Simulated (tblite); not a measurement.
# C2H5B− (SMILES [BH2-]C=C): GFN1-xTB

What is the vertical doublet–quartet gap of C2H5B− at GFN1-xTB? The job is set up through an ASE script.

Program for the calculation: tblite 0.8.0.

6 further runs of the same task are left out: 6 set aside as unsound or not needed.

**1. The system as given**

The species is C2H5B− (8 atoms), meant as a doublet with charge -1. SMILES: `[BH2-]C=C`. The coordinates come from a GFN2-xTB relaxation.

Bond lengths: B1–C2 1.488 Å, C2–C3 1.392 Å, B1–H4 1.207 Å, B1–H5 1.213 Å, C2–H6 1.102 Å, C3–H7 1.088 Å, C3–H8 1.083 Å. Angles: B1–C2–C3 128.9°, B1–C2–H6 118.3°, C3–C2–H6 112.7°, C2–B1–H4 123.0°, C2–B1–H5 121.0°, C2–C3–H7 123.1°, C2–C3–H8 121.5°, H4–B1–H5 116.0°, H7–C3–H8 115.4°.

**2. Energy and gradient at GFN1-xTB**

input.xyz

```xyz
8

B     -0.810130     0.809440    -0.644060
C      0.290240     0.287490     0.210610
C      0.619240    -1.032740     0.503540
H     -1.593090     0.092380    -1.217680
H     -0.968170     2.001440    -0.801120
H      0.963120     1.012180     0.697910
H      1.449170    -1.309590     1.150630
H      0.049630    -1.860600     0.100170
```

xtb_job.py

```python
# GFN1-xTB energy and gradient with ASE
import json
import numpy as np
from ase.io import read
from tblite.ase import TBLite
from ase.units import kcal, mol as mol_
from ase.units import Debye

mol = read("input.xyz")
start = mol.get_positions()

mol.calc = TBLite(
    method="GFN1-xTB",
    charge=-1,
    multiplicity=2,
    accuracy=0.1,
    spin_polarization=1.0,
)
print(f"E: {mol.get_potential_energy() / (kcal / mol_):.6f} kcal/mol")
print(f"Dipole: {np.linalg.norm(mol.get_dipole_moment()) / Debye:.4f} D")
print("Charges:", np.round(mol.get_charges(), 4))
print("Forces (eV/angstrom):")
for a, F in zip(mol, mol.get_forces()):
    print(f"{a.symbol:<2} {F[0]:11.6f} {F[1]:11.6f} {F[2]:11.6f}")
json.dump(dict(energy=mol.get_potential_energy(), forces=mol.get_forces().tolist(), dipole=mol.get_dipole_moment().tolist(), charges=mol.get_charges().tolist(),
               symbols=mol.get_chemical_symbols(), start=start.tolist(), final=mol.positions.tolist()), open("results.json", "w"))
```

Command:

```
$ python xtb_job.py
```

Standard output:

```text
------------------------------------------------------------
  cycle        total energy    energy error   density error
------------------------------------------------------------
      1     -8.435007085113  -8.5608067E+00   4.8530055E-01
      2     -8.442223987679  -7.2169026E-03   2.9032113E-01
      3     -8.442718771829  -4.9478415E-04   2.1516703E-02
      4     -8.442856033584  -1.3726176E-04   9.8429566E-03
      5     -8.442887614413  -3.1580828E-05   5.1981101E-03
      6     -8.442898044461  -1.0430049E-05   1.6410899E-03
      7     -8.442899271544  -1.2270826E-06   3.0043238E-04
      8     -8.442899306318  -3.4773688E-08   9.9187282E-05
      9     -8.442899309929  -3.6110190E-09   3.1739397E-05
     10     -8.442899310255  -3.2634340E-10   5.7505187E-06
     11     -8.442899310268  -1.3010037E-11   8.7042422E-07
------------------------------------------------------------

 total:                                   0.002 sec
E: -5297.999304 kcal/mol
Dipole: 2.2330 D
Charges: [-0.1785 -0.1248 -0.2342 -0.1537 -0.1638 -0.0582 -0.0517 -0.0352]
Forces (eV/angstrom):
B     0.217195   -0.034237    0.166662
C    -0.037100    0.521995   -0.049905
C     0.025294   -0.377478    0.039211
H     0.004222   -0.016912    0.004932
H     0.021250   -0.079412    0.016600
H    -0.147379    0.023519   -0.108708
H    -0.014896    0.078436   -0.019101
H    -0.068586   -0.115912   -0.049692
```

It took 0.41 s on 1 thread of Intel Xeon 6975P-C (Granite Rapids), shared host; peak memory 0.089 GiB.

**3. The quartet, same level**

geom.xyz

```xyz
8

B     -0.810130     0.809440    -0.644060
C      0.290240     0.287490     0.210610
C      0.619240    -1.032740     0.503540
H     -1.593090     0.092380    -1.217680
H     -0.968170     2.001440    -0.801120
H      0.963120     1.012180     0.697910
H      1.449170    -1.309590     1.150630
H      0.049630    -1.860600     0.100170
```

script.py

```python
"""GFN1-xTB energy and gradient with ASE"""
import json
import numpy as np
from ase.io import read
from tblite.ase import TBLite
from ase.units import kJ, mol as mol_
from ase.units import Debye

system = read("geom.xyz")
start = system.get_positions()

system.calc = TBLite(
    method="GFN1-xTB",
    charge=-1,
    multiplicity=4,
    accuracy=0.1,
    spin_polarization=1.0,
)
print(f"E: {system.get_potential_energy() / (kJ / mol_):.6f} kJ/mol")
print(f"Dipole: {np.linalg.norm(system.get_dipole_moment()) / Debye:.4f} D")
for a, q in zip(system, system.get_charges()):
    print(f"{a.symbol}{a.index + 1} {q:+.4f}")
print("Forces (eV/angstrom):")
for a, F in zip(system, system.get_forces()):
    print(f"{a.symbol:<2} {F[0]:11.6f} {F[1]:11.6f} {F[2]:11.6f}")
json.dump(dict(energy=system.get_potential_energy(), forces=system.get_forces().tolist(), dipole=system.get_dipole_moment().tolist(), charges=system.get_charges().tolist(),
               symbols=system.get_chemical_symbols(), start=start.tolist(), final=system.positions.tolist()), open("results.json", "w"))
```

Command:

```
$ python script.py
```

Standard output:

```text
------------------------------------------------------------
  cycle        total energy    energy error   density error
------------------------------------------------------------
      1     -8.181101692995  -8.3069013E+00   5.6738214E-01
      2     -8.150228029836   3.0873663E-02   3.8098758E-01
      3     -8.164240651801  -1.4012622E-02   1.9737131E-01
      4     -8.180409936618  -1.6169285E-02   1.2119474E-01
      5     -8.188604515080  -8.1945785E-03   9.2763618E-02
      6     -8.115527624999   7.3076890E-02   2.0367792E-01
      7     -8.120391238849  -4.8636139E-03   1.9458532E-01
      8     -8.194609692284  -7.4218453E-02   5.1668413E-02
      9     -8.200039270817  -5.4295785E-03   6.4901671E-03
     10     -8.200132716332  -9.3445515E-05   1.8521499E-03
     11     -8.192220462388   7.9122539E-03   5.8364476E-02
     12     -8.198128773510  -5.9083111E-03   2.9857858E-02
     13     -8.199968824817  -1.8400513E-03   8.5979812E-03
     14     -8.199681093050   2.8773177E-04   1.4121470E-02
     15     -8.200033259598  -3.5216655E-04   6.7510351E-03
     16     -8.200109765939  -7.6506341E-05   3.4970260E-03
     17     -8.200133232747  -2.3466808E-05   1.3989758E-03
     18     -8.200135792367  -2.5596207E-06   9.0359579E-04
     19     -8.200137218951  -1.4265838E-06   4.2454198E-04
     20     -8.200137424892  -2.0594100E-07   2.9888077E-04
     21     -8.200137622061  -1.9716843E-07   5.9134800E-05
     22     -8.200137624693  -2.6323903E-09   4.8328677E-05
     23     -8.200137630006  -5.3129323E-09   1.5414617E-06
------------------------------------------------------------

 total:                                   0.004 sec
E: -21529.458385 kJ/mol
Dipole: 3.9707 D
B1 -0.5586
C2 -0.0601
C3 -0.1368
H4 -0.0531
H5 -0.0715
H6 -0.0528
H7 -0.0454
H8 -0.0217
Forces (eV/angstrom):
B    -4.362128    2.110846   -3.377435
C     3.185033    4.237460    2.303447
C     1.359866   -6.147176    1.224059
H     0.074485    0.114866    0.043781
H    -0.061692   -0.262308   -0.033465
H    -0.125995    0.010161   -0.119413
H    -0.023202    0.044376   -0.002746
H    -0.046368   -0.108225   -0.038227
```

It took 0.38 s on 1 thread of Intel Xeon 6975P-C (Granite Rapids), shared host; peak memory 0.091 GiB.

**4. Results**

At GFN1-xTB:

| quantity | value |
| --- | --- |
| doublet: total energy | -8.44290 Eh |
| doublet: largest force on an atom | 0.526 eV/Å |
| quartet: total energy | -8.20014 Eh |
| quartet: largest force on an atom | 6.414 eV/Å |
| vertical energy of the quartet above the doublet | 6.606 eV |

**Reading.** At this shape the quartet lies 6.61 eV (637 kJ/mol) above the doublet. For an anion a state so high probably lies above electron detachment. The largest force (doublet) is 0.53 eV/Å: the shape isn't a stationary point for this species at this level.
